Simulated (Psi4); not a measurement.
**CH3BO (Borane carbonyl), step by step**

Wanted: a structure relaxation (MP2/aug-cc-pVDZ), then vibrational wavenumbers, then the energy (CCSD(T)/cc-pVDZ) of CH3BO (Borane carbonyl). 

The results are computed with Psi4 1.11.

## (1) The molecule

CH3BO: 6 atoms, total charge 0, spin state singlet. As SMILES, `[BH3-]C#[O+]`. All atoms were displaced at random from a relaxed shape. The run starts from this shape.

Bond lengths: B1–C2 1.557 Å, C2–O3 1.039 Å, B1–H4 1.253 Å, B1–H5 1.262 Å, B1–H6 1.152 Å. Angles: B1–C2–O3 178.5°, C2–B1–H4 105.4°, C2–B1–H5 100.0°, C2–B1–H6 106.3°, H4–B1–H5 108.2°, H4–B1–H6 118.8°, H5–B1–H6 115.9°.

## (2) A structure relaxation at MP2/aug-cc-pVDZ (density fitting, density fitting for correlation) (run 1)

Input file ch3bo.in:

```
memory 1600 mb

molecule mol {
  B     -0.259926     0.457885    -0.142668
  C      0.577493    -0.769041     0.323806
  O      1.117514    -1.593062     0.654006
  H     -1.455321     0.088563    -0.076871
  H      0.073055     0.501421    -1.358943
  H      0.082033     1.347383     0.504677
}

set {
  geom_maxiter 60
  freeze_core  true
}

opt("mp2/aug-cc-pVDZ")
print_variables()
```

Run with:

```console
$ psi4 -n 1 ch3bo.in ch3bo.out
```

ch3bo.out:

```text
Psi4 1.11 release

gradient() will perform analytic gradient computation.
    SCF Algorithm Type (re)set to DF.

   => Loading Basis Set <=

    Name: AUG-CC-PVDZ
    Role: ORBITAL
    Keyword: BASIS

         ---------------------------------------------------------
                                   SCF
                              RHF Reference
                        1 Threads,   1525 MiB Core
         ---------------------------------------------------------

  ==> Geometry <==

    Molecular point group: c1
    Full point group: C1

    Geometry (in Angstrom), charge = 0, multiplicity = 1:

       Center              X                  Y                   Z               Mass
    ------------   -----------------  -----------------  -----------------  -----------------
         B           -0.750850970037     1.117351570303    -0.424323783289    11.009305360000
         C            0.086568029963    -0.109574429697     0.042150216711    12.000000000000
         O            0.626589029963    -0.933595429697     0.372350216711    15.994914619570
         H           -1.946245970037     0.748029570303    -0.358526783289     1.007825032230
         H           -0.417869970037     1.160887570303    -1.640598783289     1.007825032230
         H           -0.408891970037     2.006849570303     0.223021216711     1.007825032230

  Running in c1 symmetry.

  Rotational constants: A =      3.95972  B =      0.30380  C =      0.30330 [cm^-1]
  Rotational constants: A = 118709.31276  B =   9107.75692  C =   9092.78165 [MHz]
  Nuclear repulsion =   58.479084448535936

  Charge       = 0
  Multiplicity = 1
  Electrons    = 22
  Nalpha       = 11
  Nbeta        = 11

  ==> Algorithm <==

  SCF Algorithm Type is DF.
  DIIS enabled.
  MOM disabled.
  Fractional occupation disabled.
  Guess Type is SAD.
  Energy threshold   = 1.00e-10
  Density threshold  = 1.00e-10
  Integral threshold = 1.00e-12

  ==> Primary Basis <==

  Basis Set: AUG-CC-PVDZ
    Blend: AUG-CC-PVDZ
    Number of shells: 42
    Number of basis functions: 96
    Number of Cartesian functions: 102
    Spherical Harmonics?: true
    Max angular momentum: 2

   => Loading Basis Set <=

    Name: (AUG-CC-PVDZ AUX)
    Role: JKFIT
    Keyword: DF_BASIS_SCF

  ==> Integral Setup <==

  DFHelper Memory: AOs need 0.027 GiB; user supplied 1.118 GiB.
  SCF_SUBTYPE=INCORE selected. In-core MEM_DF algorithm will be used.
  Using in-core AOs.

  ==> MemDFJK: Density-Fitted J/K Matrices <==

    J tasked:                   Yes
    K tasked:                   Yes
    wK tasked:                   No
    Memory [MiB]:              1144
    Algorithm:                 Core
    Schwarz Cutoff:           1E-12
    Mask sparsity (%):       0.0000
    Fitting Condition:        1E-10

   => Auxiliary Basis Set <=

  Basis Set: (AUG-CC-PVDZ AUX)
    Blend: AUG-CC-PVDZ-JKFIT
    Number of shells: 120
    Number of basis functions: 354
    Number of Cartesian functions: 408
    Spherical Harmonics?: true
    Max angular momentum: 3

  Minimum eigenvalue in the overlap matrix is 7.8353241648E-05.
  Reciprocal condition number of the overlap matrix is 8.6054875758E-06.
    Using symmetric orthogonalization.

  ==> Pre-Iterations <==

  SCF Guess: Superposition of Atomic Densities via on-the-fly atomic UHF (no occupation information).

   -------------------------
    Irrep   Nso     Nmo
   -------------------------
     A         96      96
   -------------------------
    Total      96      96
   -------------------------

  ==> Iterations <==

                           Total Energy        Delta E     RMS |[F,P]|

   @DF-RHF iter SAD:  -138.32108778039782   -1.38321e+02   0.00000e+00
   @DF-RHF iter   1:  -139.07262249414529   -7.51535e-01   3.42112e-03 ADIIS/DIIS
   @DF-RHF iter   2:  -139.13069077053743   -5.80683e-02   1.39427e-03 ADIIS/DIIS
   @DF-RHF iter   3:  -139.13900848916791   -8.31772e-03   4.60038e-04 ADIIS/DIIS
   @DF-RHF iter   4:  -139.14038880407676   -1.38031e-03   1.59204e-04 ADIIS/DIIS
   @DF-RHF iter   5:  -139.14064629156957   -2.57487e-04   2.55784e-05 DIIS
   @DF-RHF iter   6:  -139.14065551121701   -9.21965e-06   6.25078e-06 DIIS
   @DF-RHF iter   7:  -139.14065586124372   -3.50027e-07   1.25182e-06 DIIS
   @DF-RHF iter   8:  -139.14065587956063   -1.83169e-08   2.41431e-07 DIIS
   @DF-RHF iter   9:  -139.14065588048996   -9.29333e-10   6.79358e-08 DIIS
   @DF-RHF iter  10:  -139.14065588057008   -8.01208e-11   2.47930e-08 DIIS
   @DF-RHF iter  11:  -139.14065588058250   -1.24203e-11   5.82835e-09 DIIS
   @DF-RHF iter  12:  -139.14065588058298   -4.83169e-13   1.33165e-09 DIIS
   @DF-RHF iter  13:  -139.14065588058270    2.84217e-13   3.51570e-10 DIIS
   @DF-RHF iter  14:  -139.14065588058304   -3.41061e-13   9.83626e-11 DIIS
  Energy and wave function converged.

  ==> Post-Iterations <==

    Orbital Energies [Eh]
    ---------------------

    Doubly Occupied:

       1A    -20.725007     2A    -11.417421     3A     -7.563680
       4A     -1.646314     5A     -0.888456     6A     -0.816782
       7A     -0.739781     8A     -0.739079     9A     -0.551081
      10A     -0.476712    11A     -0.445232

    Virtual:

      12A      0.037650    13A      0.050173    14A      0.052861
      15A      0.053964    16A      0.095997    17A      0.098507
      18A      0.098906    19A      0.121226    20A      0.125931
[... 24 lines of this table left out ...]
      93A      3.605236    94A      3.731366    95A      3.742657
      96A      4.273129

    Final Occupation by Irrep:
              A
    DOCC [    11 ]
    NA   [    11 ]
    NB   [    11 ]

  @DF-RHF Final Energy:  -139.14065588058304

   => Energetics <=

[... 86 lines left out ...]
  Reference energy  = -139.140655880583040
[... 68 lines left out ...]
	 Correlation Energy        =      -0.4049891833907307 [Eh]
[... 67 lines left out ...]
	   Step    Total Energy     Delta E     Max Force     RMS Force      Max Disp      RMS Disp   ~
[... 114 lines left out ...]
   @DF-RHF iter   5:  -139.15888656670731   -2.85545e-06   4.56610e-06 DIIS
[... 7 lines left out ...]
   @DF-RHF iter  13:  -139.15888671930921    1.13687e-13   1.08000e-10 DIIS
[... 18 lines left out ...]
    Total Energy =                       -139.1588867193093222
[... 76 lines left out ...]
	 Singles Energy            =      -0.0000000000000000 [Eh]
[... 12 lines left out ...]
	 SCS Total Energy          =    -139.5723598173277082 [Eh]
[... 138 lines left out ...]
   @DF-RHF iter   2:  -139.15711896935613   -1.83687e-04   1.41505e-04 ADIIS/DIIS
[... 7 lines left out ...]
   @DF-RHF iter  10:  -139.15718926140428   -1.06581e-11   8.29185e-09 DIIS
[... 18 lines left out ...]
    One-Electron Energy =                -298.3573426090340490
[... 61 lines left out ...]
    CGRSolver converged.
[... 26 lines left out ...]
	 SCS Opposite-Spin Energy  =      -0.3836287779635349 [Eh]
[... 138 lines left out ...]
   @DF-RHF iter   0:  -139.14048967439999   -1.39140e+02   4.28281e-04
[... 7 lines left out ...]
   @DF-RHF iter   8:  -139.15590240216730   -1.92159e-10   3.68545e-08 DIIS
[... 15 lines left out ...]
  @DF-RHF Final Energy:  -139.15590240219927
[... 51 lines left out ...]
  Reference energy  = -139.155902402199274
[... 35 lines left out ...]
	 Total Energy              =    -139.5808637195102051 [Eh]
[... 68 lines left out ...]
	  Convergence Criteria     1.00e-06 *    3.00e-04 *             o    1.20e-03 *             o
[... 82 lines left out ...]
   @DF-RHF iter   6:  -139.15543410795598   -7.36443e-09   1.26968e-07 DIIS
[... 10 lines left out ...]
    Final Occupation by Irrep:
[... 29 lines left out ...]
 Dipole Z            :          1.4002172           -1.1838172            0.2164000
[... 62 lines left out ...]
	 Correlation Energy        =      -0.4254721720630620 [Eh]
[... 67 lines left out ...]
	   Step    Total Energy     Delta E     Max Force     RMS Force      Max Disp      RMS Disp
[... 83 lines left out ...]
   @DF-RHF iter   5:  -139.15528677649331   -2.18766e-08   4.84927e-07 DIIS
[... 7 lines left out ...]
  Energy and wave function converged.
[... 32 lines left out ...]
 Dipole Y            :         -3.2165994            2.7327336           -0.4838658
[... 62 lines left out ...]
	 Opposite-Spin Energy      =      -0.3212373576330960 [Eh]
[... 63 lines left out ...]
	Measures of convergence in internal coordinates in au.
[... 87 lines left out ...]
   @DF-RHF iter   4:  -139.15523705478853   -7.37090e-08   1.16224e-06 DIIS
[... 7 lines left out ...]
   @DF-RHF iter  12:  -139.15523707527186    1.42109e-13   2.78663e-11 DIIS
[... 32 lines left out ...]
 Dipole X            :          2.2037634           -1.8703084            0.3334550
[... 61 lines left out ...]
	 Same-Spin Energy          =      -0.1044108883057397 [Eh]
[... 62 lines left out ...]
	                                 ==> Convergence Check <==
[... 88 lines left out ...]
   @DF-RHF iter   3:  -139.15523994568483   -5.17334e-07   1.69375e-06 DIIS
[... 7 lines left out ...]
   @DF-RHF iter  11:  -139.15523999506212    5.68434e-14   1.20505e-10 DIIS
[... 18 lines left out ...]
    Total Energy =                       -139.1552399950620043
[... 75 lines left out ...]
	 Singles Energy            =      -0.0000000000000000 [Eh]
[... 12 lines left out ...]
	 SCS Total Energy          =    -139.5755664280892461 [Eh]
[... 138 lines left out ...]
   @DF-RHF iter   2:  -139.15524610416591   -2.58743e-07   2.03454e-06 DIIS
[... 7 lines left out ...]
   @DF-RHF iter  10:  -139.15524617439385   -8.52651e-14   2.05921e-10 DIIS
[... 37 lines left out ...]
    Total Energy =                       -139.1552461743938807
[... 75 lines left out ...]
	 Singles Energy            =      -0.0000000000000000 [Eh]
[... 12 lines left out ...]
	 SCS Total Energy          =    -139.5755679112266137 [Eh]
[... 2 lines left out ...]
  -Total Gradient:
     Atom            X                  Y                   Z
    ------   -----------------  -----------------  -----------------
       1        0.000030025039    -0.000065498038    -0.000039919556
       2        0.000043539925    -0.000039554414     0.000050606429
       3       -0.000061856092     0.000072906058    -0.000052800411
       4       -0.000003222001     0.000013421591     0.000025316402
       5        0.000009313607     0.000006945988     0.000010306612
       6       -0.000017800479     0.000011778816     0.000006490524

	total time  =          1 seconds =       0.02 minutes

    			-----------------------------------------

    			 OPTKING 3.0: for geometry optimizations

    			        with contributions from

    			-----------------------------------------

	                            ===> Fragment 1 <==

	 Z (Atomic Numbers)          Masses                          Geom
	       5.000000            11.009305         -1.46527790  2.14291658 -0.92403340
	       6.000000            12.000000          0.10696895 -0.15588870  0.06775594
	       8.000000            15.994915          1.26014940 -1.84329587  0.79439556
	       1.000000             1.007825         -3.64565195  1.48083463 -0.62757445
	       1.000000             1.007825         -0.81689480  2.34057805 -3.11958759
	       1.000000             1.007825         -0.80415872  3.88032243  0.42674972

	 - Coordinate -           - BOHR/RAD -       - ANG/DEG -
	 R(1,2)           =         2.956368           1.564443
	 R(1,4)           =         2.297884           1.215988
	 R(1,5)           =         2.297810           1.215948
[... 9 lines of this table left out ...]
	 B(5,1,6)         =         1.999239         114.547932

	        --- Internal Coordinate Step in ANG or DEG, aJ/ANG or AJ/DEG ---
	-------------------------------------------------------------------------------
	           Coordinate      Previous         Force          Change          New
	           ----------      --------        ------          ------        ------
	               R(1,2)       1.56444        0.00030        0.00011       1.56455
	               R(1,4)       1.21599       -0.00002       -0.00001       1.21598
	               R(1,5)       1.21595        0.00005        0.00001       1.21596
[... 9 lines of this table left out ...]
	             B(5,1,6)     114.54793        0.00000        0.00325     114.55119
	-------------------------------------------------------------------------------

	                                 ==> Convergence Check <==

	Measures of convergence in internal coordinates in au.

	Criteria marked as inactive (o), active & met (*), and active & unmet ( ).

	----------------------------------------------------------------------------------------------
	   Step    Total Energy     Delta E     Max Force     RMS Force      Max Disp      RMS Disp
	----------------------------------------------------------------------------------------------
	  Convergence Criteria     1.00e-06 *    3.00e-04 *             o    1.20e-03 *             o
	----------------------------------------------------------------------------------------------
	     9    -139.58092074   -2.29e-07 *    1.07e-04 *    3.71e-05 o    5.04e-04 *    2.24e-04 o  ~
	----------------------------------------------------------------------------------------------

Next Geometry in Ang
	Fragment 1 (Ang)

	    B  -0.7754816380   1.1340304026  -0.4890003759
	    C   0.0565641356  -0.0825922656   0.0357485234
	    O   0.6669728808  -0.9752834840   0.4206489679
	    H  -1.9292876335   0.7836326677  -0.3323171348
	    H  -0.4325144312   1.2387158180  -1.6508819546
	    H  -0.4252176229   2.0531392685   0.2259689570

    Final optimized geometry and variables:
    Molecular point group: c1
    Full point group: C1

    Geometry (in Angstrom), charge = 0, multiplicity = 1:

    B           -0.775391673349     1.133982616871    -0.488977416180
    C            0.056605528847    -0.082492746722     0.035854899397
    O            0.666842346421    -0.975430165192     0.420376028474
    H           -1.929195928979     0.783623939843    -0.332098094504
    H           -0.432282112513     1.238580562861    -1.650814659193
    H           -0.425542469567     2.053378199490     0.225826224970

  Variable Map:
  ----------------------------------------------------------------------------
  "CURRENT CORRELATION ENERGY"           =>      -0.425674567430
  "CURRENT ENERGY"                       =>    -139.580920741824
  "CURRENT REFERENCE ENERGY"             =>    -139.155246174394
  "CUSTOM SCS-MP2 CORRELATION ENERGY"    =>      -0.420321736833
  "CUSTOM SCS-MP2 TOTAL ENERGY"          =>    -139.575567911227
  "DD SOLVATION ENERGY"                  =>       0.000000000000
  "HF KINETIC ENERGY"                    =>     138.830455392806
  "HF POTENTIAL ENERGY"                  =>    -277.985701567200
  "HF TOTAL ENERGY"                      =>    -139.155246174394
  "HF VIRIAL RATIO"                      =>       2.002339477895
  "MP2 CORRELATION ENERGY"               =>      -0.425674567430
  "MP2 DOUBLES ENERGY"                   =>      -0.425674567430
  "MP2 OPPOSITE-SPIN CORRELATION ENERGY" =>      -0.321265631949
  "MP2 SAME-SPIN CORRELATION ENERGY"     =>      -0.104408935481
  "MP2 SINGLES ENERGY"                   =>      -0.000000000000
  "MP2 TOTAL ENERGY"                     =>    -139.580920741824
  "NUCLEAR REPULSION ENERGY"             =>      55.656265119464
  "ONE-ELECTRON ENERGY"                  =>    -297.881057516956
  "OPTIMIZATION ITERATIONS"              =>       9.000000000000
  "PCM POLARIZATION ENERGY"              =>       0.000000000000
  "PE ENERGY"                            =>       0.000000000000
  "SCF ITERATION ENERGY"                 =>    -139.155246174394
  "SCF ITERATIONS"                       =>      11.000000000000
  "SCF TOTAL ENERGY"                     =>    -139.155246174394
  "SCS-MP2 CORRELATION ENERGY"           =>      -0.420321736833
  "SCS-MP2 TOTAL ENERGY"                 =>    -139.575567911227
  "TWO-ELECTRON ENERGY"                  =>     103.069546223098

  Array Variable Map:
  ----------------------------------------------------------------------------
  "CURRENT DIPOLE"                       =>       0.332651948922 ... 0.209897516351 1 by 3
  "CURRENT GRADIENT"                     =>       0.000030025039 ... 0.000006490524 6 by 3
  "MP2 TOTAL GRADIENT"                   =>       0.000030025039 ... 0.000006490524 6 by 3
  "SCF DIPOLE"                           =>       0.332651948922 ... 0.209897516351 1 by 3
  "SCF TOTAL ENERGIES"                   =>    -139.155258787430 ... -139.155246174394 1 by 12

    Psi4 run time: 0:00:12.96

[set-up sections that repeat, and orbital energies of the middle runs, are left out above]
```

Standard output:

```text
Optimizer: Optimization complete!
```

Run time: 14 s. Hardware: 1 thread of Intel Xeon 6975P-C (Granite Rapids), shared host; peak memory 0.28 GiB.

Steps, from the record of the run:

| step | energy from the first frame kept (eV) | largest force (eV/Å) |
| --- | --- | --- |
| 0 | 0.0000 | 17.8926 |
| 1 | -0.8557 | 4.8708 |
| 2 | -0.9491 | 1.3637 |
| 3 | -0.9583 | 0.4050 |
| 4 | -0.9595 | 0.1172 |
| 5 | -0.9597 | 0.0326 |
| 6 | -0.9599 | 0.0098 |
| 7 | -0.9599 | 0.0063 |
| 8 | -0.9599 | 0.0056 |

After the run. Bond lengths: B1–C2 1.564 Å, C2–O3 1.148 Å, B1–H4 1.216 Å, B1–H5 1.216 Å, B1–H6 1.216 Å. Angles: B1–C2–O3 180.0°, C2–B1–H4 103.7°, C2–B1–H5 103.7°, C2–B1–H6 103.8°, H4–B1–H5 114.6°, H4–B1–H6 114.5°, H5–B1–H6 114.5°.

(Part 1 of 2 ends here.)
